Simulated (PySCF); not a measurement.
# CH3···Cl-···CH3O: magnetic exchange, part 2 of 2

PySCF 2.14.0. Atoms count from 0. Earlier steps stand in the parts before.

### Step 5. Magnetic exchange: HF/def2-TZVP

What the job is given:

```
{"job": {"kind": "bs", "xc": "HF", "basis": "def2-TZVP", "rks": true, "x2c": false}, "charge": -1, "high_spin_multiplicity": 3, "spin_sites": [[[0, 1, 2, 3], 1], [[4, 5, 6, 7, 8], 1]]}
C     -0.000100     0.018400    -3.166200
H      0.651900    -0.826800    -3.166500
H      0.406000     1.005500    -3.166500
H     -1.058100    -0.123500    -3.166500
O     -0.000100     0.018400     3.753800
C     -0.000000     0.020400     2.442200
H      0.857500    -0.575600     2.050400
H     -0.856900    -0.576100     2.050100
H     -0.000100     1.020900     1.975300
Cl    -0.000100     0.018400     0.393800
```

Method: HF/def2-TZVP high-spin, broken-symmetry and restricted single points, gas phase.

What it wrote:

```text
high-spin state, multiplicity 3
final grid: 77608 points
cycle   1  E = -613.2602551417  dE =  3.027e-01  |g| = 5.209e-01  |ddm| = 1.550e+00
cycle   2  E = -613.3556138273  dE = -9.536e-02  |g| = 4.306e-01  |ddm| = 6.287e-01
cycle   3  E = -613.4207142116  dE = -6.510e-02  |g| = 8.508e-02  |ddm| = 2.422e-01
cycle   4  E = -613.4357524045  dE = -1.504e-02  |g| = 6.997e-02  |ddm| = 1.356e-01
cycle   5  E = -613.4440708521  dE = -8.318e-03  |g| = 4.269e-02  |ddm| = 1.020e-01
cycle   6  E = -613.4507081975  dE = -6.637e-03  |g| = 1.388e-02  |ddm| = 1.472e-01
cycle   7  E = -613.4511899668  dE = -4.818e-04  |g| = 7.389e-03  |ddm| = 3.612e-02
cycle   8  E = -613.4513004377  dE = -1.105e-04  |g| = 1.996e-03  |ddm| = 2.577e-02
cycle   9  E = -613.4513066064  dE = -6.169e-06  |g| = 9.441e-04  |ddm| = 5.430e-03
cycle  10  E = -613.4513081824  dE = -1.576e-06  |g| = 5.226e-04  |ddm| = 2.701e-03
cycle  11  E = -613.4513087740  dE = -5.915e-07  |g| = 2.131e-04  |ddm| = 2.099e-03
cycle  12  E = -613.4513088753  dE = -1.013e-07  |g| = 8.904e-05  |ddm| = 1.022e-03
cycle  13  E = -613.4513088887  dE = -1.343e-08  |g| = 3.510e-05  |ddm| = 3.869e-04
cycle  14  E = -613.4513088914  dE = -2.692e-09  |g| = 1.639e-05  |ddm| = 2.052e-04
converged SCF energy = -613.4513088914

broken-symmetry state, M_S = 0, start: spins of the second site flipped
final grid: 77608 points
cycle   1  E = -613.4493381321  dE = -9.440e-03  |g| = 4.160e-02  |ddm| = 8.193e-02
cycle   2  E = -613.4506449148  dE = -1.307e-03  |g| = 1.863e-02  |ddm| = 3.597e-02
cycle   3  E = -613.4510937536  dE = -4.488e-04  |g| = 7.426e-03  |ddm| = 2.977e-02
cycle   4  E = -613.4511849716  dE = -9.122e-05  |g| = 3.729e-03  |ddm| = 1.447e-02
cycle   5  E = -613.4512063299  dE = -2.136e-05  |g| = 1.074e-03  |ddm| = 8.387e-03
cycle   6  E = -613.4512089296  dE = -2.600e-06  |g| = 4.666e-04  |ddm| = 3.817e-03
cycle   7  E = -613.4512093539  dE = -4.244e-07  |g| = 2.386e-04  |ddm| = 1.775e-03
cycle   8  E = -613.4512095008  dE = -1.468e-07  |g| = 9.540e-05  |ddm| = 1.485e-03
cycle   9  E = -613.4512095215  dE = -2.074e-08  |g| = 4.268e-05  |ddm| = 5.479e-04
cycle  10  E = -613.4512095248  dE = -3.267e-09  |g| = 1.941e-05  |ddm| = 1.872e-04
converged SCF energy = -613.4512095248

<S^2> high spin = 2.0263, broken symmetry = 1.0258
E(HS) - E(BS) = -21.81 cm-1
J_noodleman = 21.81 cm-1
J_unprojected = 10.90 cm-1
J_yamaguchi = 21.80 cm-1

restricted closed-shell singlet
final grid: 77608 points
cycle   1  E = -608.3750348723  dE =  4.579e+00  |g| = 2.836e+00  |ddm| = 2.470e+01
cycle   2  E = -578.2779209871  dE =  3.010e+01  |g| = 8.710e+00  |ddm| = 2.619e+01
cycle   3  E = -611.0855530401  dE = -3.281e+01  |g| = 3.208e+00  |ddm| = 8.046e+00
cycle   4  E = -612.2859705706  dE = -1.200e+00  |g| = 1.810e+00  |ddm| = 9.228e-01
cycle   5  E = -613.0341356440  dE = -7.482e-01  |g| = 7.575e-01  |ddm| = 1.241e+00
cycle   6  E = -613.2443181009  dE = -2.102e-01  |g| = 2.450e-01  |ddm| = 1.123e+00
cycle   7  E = -613.2584001137  dE = -1.408e-02  |g| = 1.168e-01  |ddm| = 3.350e-01
cycle   8  E = -613.2739786533  dE = -1.558e-02  |g| = 1.139e-01  |ddm| = 3.206e-01
cycle   9  E = -613.2808554417  dE = -6.877e-03  |g| = 2.743e-02  |ddm| = 2.634e-01
cycle  10  E = -613.2814275185  dE = -5.721e-04  |g| = 8.451e-03  |ddm| = 7.785e-02
cycle  11  E = -613.2815117626  dE = -8.424e-05  |g| = 4.397e-03  |ddm| = 2.587e-02
cycle  12  E = -613.2815651876  dE = -5.342e-05  |g| = 3.362e-03  |ddm| = 1.916e-02
cycle  13  E = -613.2816246265  dE = -5.944e-05  |g| = 2.459e-03  |ddm| = 2.750e-02
cycle  14  E = -613.2816694131  dE = -4.479e-05  |g| = 1.308e-03  |ddm| = 3.395e-02
cycle  15  E = -613.2816795096  dE = -1.010e-05  |g| = 9.135e-04  |ddm| = 1.462e-02
cycle  16  E = -613.2816840106  dE = -4.501e-06  |g| = 5.848e-04  |ddm| = 1.449e-02
cycle  17  E = -613.2816843389  dE = -3.283e-07  |g| = 1.338e-04  |ddm| = 3.014e-03
cycle  18  E = -613.2816843726  dE = -3.367e-08  |g| = 6.777e-05  |ddm| = 6.649e-04
cycle  19  E = -613.2816843788  dE = -6.205e-09  |g| = 3.335e-05  |ddm| = 3.686e-04
converged SCF energy = -613.2816843788
```

It took 9.2 s on 1 thread of Intel Xeon 6975P-C, shared host; peak memory 0.42 GiB.

Key values:

```csv
quantity,value
J (Yamaguchi),22 cm⁻¹
"low less high spin, projected",0.1 kcal/mol
closed shell less high spin (no spin gap: the broken-symmetry state lies far lower),106.4 kcal/mol
```

### Step 6. Magnetic exchange: CASSCF and SC-NEVPT2/6-31G* (2,2)

Settings changed since step 5:

```diff
@@ -1,2 +1,2 @@
-{"job": {"kind": "bs", "xc": "HF", "basis": "def2-TZVP", "rks": true, "x2c": false}, "charge": -1, "high_spin_multiplicity": 3, "spin_sites": [[[0, 1, 2, 3], 1], [[4, 5, 6, 7, 8], 1]]}
+{"job": {"kind": "cas", "basis": "6-31G*", "active": "natural", "max": 4, "thr": 0.008, "zfs": false, "x2c": false}, "charge": -1, "high_spin_multiplicity": 3, "spin_sites": [[[0, 1, 2, 3], 1], [[4, 5, 6, 7, 8], 1]]}
 C     -0.000100     0.018400    -3.166200
```

With the program's defaults for keys left out, this is: CASSCF and SC-NEVPT2/6-31G* spin states, gas phase.

What it wrote:

```text
start orbitals: natural orbitals of the high-spin HF determinant (converged)
active space: 2 electrons in 2 orbitals, 21 closed; orbitals optimised for multiplicities 3 1
macro   0  E = -613.3321066592  dE =  0.000e+00  |g| = 2.198e-02
macro   1  E = -613.3322433471  dE = -1.367e-04  |g| = 1.075e-02
macro   2  E = -613.3322793001  dE = -3.595e-05  |g| = 5.197e-03
macro   3  E = -613.3322828628  dE = -3.563e-06  |g| = 2.144e-03
macro   4  E = -613.3322834999  dE = -6.371e-07  |g| = 4.537e-04
macro   5  E = -613.3322835392  dE = -3.922e-08  |g| = 1.776e-04
CASSCF converged, mean energy = -613.3322835392
2S+1 = 3  root 0  E(CAS) = -613.33231267  E(NEVPT2) = -613.86343062  occupations 1.000 1.000
2S+1 = 1  root 0  E(CAS) = -613.33225441  E(NEVPT2) = -613.86335575  occupations 1.000 1.000
```

It took 1.3 s on 1 thread of Intel Xeon 6975P-C, shared host; peak memory 0.37 GiB.

Key values:

```csv
quantity,value
J (CASSCF),6 cm⁻¹
J (NEVPT2),8 cm⁻¹
low less high spin (NEVPT2),0.0 kcal/mol
diradical index y0,1.00
```

### Step 7. Magnetic exchange: CASSCF and SC-NEVPT2/def2-SVP (4,4), other SCF options

What the job is given:

```
{"job": {"kind": "cas", "basis": "def2-SVP", "active": "natural", "max": 4, "thr": 0.008, "zfs": false, "scf": {"max_cycle": 78}, "max_cycle": 30}, "charge": -1, "high_spin_multiplicity": 3, "spin_sites": [[[0, 1, 2, 3], 1], [[4, 5, 6, 7, 8], 1]]}
C     -0.000189     0.034770    -5.983168
H      1.231895    -1.562404    -5.983735
H      0.767218     1.900093    -5.983735
H     -1.999492    -0.233378    -5.983735
O     -0.000189     0.034770     7.093556
C     -0.000000     0.038550     4.615025
H      1.620418    -1.087711     3.874641
H     -1.619284    -1.088656     3.874074
H     -0.000189     1.929195     3.732724
Cl    -0.000189     0.034770     0.744164
```

Method: CASSCF and SC-NEVPT2/def2-SVP spin states, gas phase.

What it wrote:

```text
start orbitals: natural orbitals of the high-spin HF determinant (not converged)
active space: 4 electrons in 4 orbitals, 20 closed; orbitals optimised for multiplicities 3 1
macro   0  E = -612.0337289253  dE =  0.000e+00  |g| = 3.286e-01
macro   1  E = -612.0603696885  dE = -2.664e-02  |g| = 1.305e-01
macro   2  E = -612.0796100090  dE = -1.924e-02  |g| = 1.660e-01
macro   3  E = -612.0868432352  dE = -7.233e-03  |g| = 1.674e-01
macro   4  E = -612.0924560079  dE = -5.613e-03  |g| = 6.381e-02
macro   5  E = -612.0936040705  dE = -1.148e-03  |g| = 2.871e-02
macro   6  E = -612.0938235635  dE = -2.195e-04  |g| = 1.752e-02
macro   7  E = -612.0939859915  dE = -1.624e-04  |g| = 1.099e-02
macro   8  E = -612.0940168333  dE = -3.084e-05  |g| = 7.141e-03
macro   9  E = -612.0940371582  dE = -2.032e-05  |g| = 4.343e-03
macro  10  E = -612.0940496215  dE = -1.246e-05  |g| = 5.020e-03
macro  11  E = -612.0941269211  dE = -7.730e-05  |g| = 1.587e-02
macro  12  E = -612.0927561500  step rejected
macro  13  E = -612.0943088157  dE = -1.819e-04  |g| = 4.354e-02
macro  14  E = -612.0943661192  dE = -5.730e-05  |g| = 7.905e-02
macro  15  E = -612.0948730088  dE = -5.069e-04  |g| = 6.304e-02
macro  16  E = -612.0962163748  dE = -1.343e-03  |g| = 3.417e-02
macro  17  E = -612.0986410849  dE = -2.425e-03  |g| = 6.258e-02
macro  18  E = -612.1007172873  dE = -2.076e-03  |g| = 1.616e-01
macro  19  E = -612.1041252316  dE = -3.408e-03  |g| = 1.047e-01
macro  20  E = -612.1112939111  dE = -7.169e-03  |g| = 4.166e-02
macro  21  E = -612.1119893719  dE = -6.955e-04  |g| = 4.301e-02
macro  22  E = -612.1128502613  dE = -8.609e-04  |g| = 1.836e-02
macro  23  E = -612.1129750763  dE = -1.248e-04  |g| = 1.367e-02
macro  24  E = -612.1131920896  dE = -2.170e-04  |g| = 1.717e-02
macro  25  E = -612.1133690372  dE = -1.769e-04  |g| = 2.180e-02
macro  26  E = -612.1142948860  dE = -9.258e-04  |g| = 4.174e-02
macro  27  E = -612.1161168605  dE = -1.822e-03  |g| = 8.053e-02
macro  28  E = -612.1169592106  dE = -8.424e-04  |g| = 1.448e-01
macro  29  E = -612.1222842755  dE = -5.325e-03  |g| = 6.435e-02
macro  30  E = -612.1245897531  dE = -2.305e-03  |g| = 4.366e-02
CASSCF not converged, mean energy = -612.1245897531
2S+1 = 3  root 0  E(CAS) = -612.12458975  E(NEVPT2) = -612.64959553  occupations 1.667 1.000 1.000 0.333
2S+1 = 1  root 0  E(CAS) = -612.12458975  E(NEVPT2) = -612.64959553  occupations 1.667 1.000 1.000 0.333
```

It took 5.2 s on 1 thread of Intel Xeon 6975P-C, shared host; peak memory 0.37 GiB.

Diagnosis: the input is at fault (coordinates in bohr read as angstrom), so numbers printed on the way are no properties; the log names what stopped the run.

### Step 8. The levels compared

J for H = −2J S1·S2; the gap is low spin less high spin (projected; unprojected where the broken-symmetry state collapsed; or NEVPT2):

```csv
step,level,geometry,J (cm⁻¹),gap (kcal/mol),time
2,"CASSCF and SC-NEVPT2/def2-SVP (2,2)",one,10,0.1,2.6 s
3,HF/def2-SVP,one,20,0.1,1.8 s
4,B3LYP/def2-SVP,one,157,0.9,8.2 s
5,HF/def2-TZVP,one,22,0.1,9.2 s
6,"CASSCF and SC-NEVPT2/6-31G* (2,2)",one,8,0.0,1.3 s
```

CASSCF times leave out a start SCF that an earlier step had already made.

### Step 9. What came out

This closing draws on all 2 parts.

| quantity | value |
| --- | --- |
| J (CASSCF) (step 2, CASSCF and SC-NEVPT2/def2-SVP (2,2)) | 8 cm⁻¹ |
| J (NEVPT2) (step 2, CASSCF and SC-NEVPT2/def2-SVP (2,2)) | 10 cm⁻¹ |
| low less high spin (NEVPT2) (step 2, CASSCF and SC-NEVPT2/def2-SVP (2,2)) | 0.1 kcal/mol |
| diradical index y0 (step 2, CASSCF and SC-NEVPT2/def2-SVP (2,2)) | 1.00 |
| J | 8 (CASSCF and SC-NEVPT2/6-31G* (2,2)) to 157 cm⁻¹ (B3LYP/def2-SVP) |
| runs | 1 failed, 0 ended on unsound input |

The levels with a meaningful J put the high-spin state lower (ferromagnetic coupling), from 8 to 157 cm⁻¹. 
